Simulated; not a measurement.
The first iterations of a band of H2O + H5NSi (10 atoms, charge 0, multiplicity 1).

Level of theory: RKS PBE-D4/6-31G* in the program.

| Property | Result |
| --- | --- |
| movable images | 5 |
| climbing image | yes |
| spring | 5.0 eV/Å² |
| optimiser | quadratic models (default) |
| start path | through a guess of the saddle point |
| force threshold | 0.05 eV/Å |
| iteration limit | 60 |
| end points | relaxed |

Image 0:

```xyz
10
Properties=species:S:1:pos:R:3
Si 0.362 -0.073 -0.146
H 0.517 0.018 1.340
H 1.734 -0.304 -0.729
H -0.188 1.186 -0.725
N -0.809 -1.364 -0.476
H -0.539 -2.298 -0.157
H -1.110 -1.431 -1.452
O -2.774 0.145 1.009
H -2.278 -0.537 0.485
H -2.561 -0.102 1.930
```

Image 6:

```xyz
10
Properties=species:S:1:pos:R:3
Si -0.331 0.156 -0.662
H -1.303 -1.224 3.092
H 1.062 0.528 -0.254
H -0.645 0.692 -2.033
N -0.658 -1.540 -0.809
H -0.324 -2.217 -0.124
H -0.761 -1.954 -1.734
O -1.245 0.861 0.561
H -2.194 0.638 0.490
H -1.247 -0.700 2.553
```

| iteration | highest image above the first end (eV) | largest band force component (eV/Å) |
| --- | --- | --- |
| 1 | 4.260 | 8.766 |
| 2 | 2.563 | 2.966 |
| 3 | 1.777 | 2.529 |
| 4 | 1.164 | 1.554 |
| 5 | 1.213 | 3.034 |
| 6 | 1.147 | 0.603 |
| 7 | 0.922 | 0.537 |
| 8 | 0.705 | 1.128 |
| 9 | 1.103 | 1.522 |
| 10 | 1.599 | 1.291 |
| 11 | 1.690 | 1.186 |
| 12 | 1.642 | 1.097 |
| 13 | 1.584 | 1.156 |

Does the band converge within its limit, and where does its top end?

The forces met the threshold. It ended after 39 iterations with the highest image 1.397 eV above the first end. Beside the main top the profile has a ripple of under 15 meV (maxima at images 2, 4), which may be a very shallow well or noise. Neighbouring images differ by up to 2.1 eV, so the band resolves the path poorly. A vibrational analysis at the climbing image gives one clearly imaginary mode, 1282i cm⁻¹: a first-order saddle point. The orbitals stay closed-shell, which can raise the energy where a bond breaks towards radicals; this wasn't checked here.

The run took 5.8 min on 1 thread of Arm Neoverse V1 (shared host), peak memory 0.12 GiB.
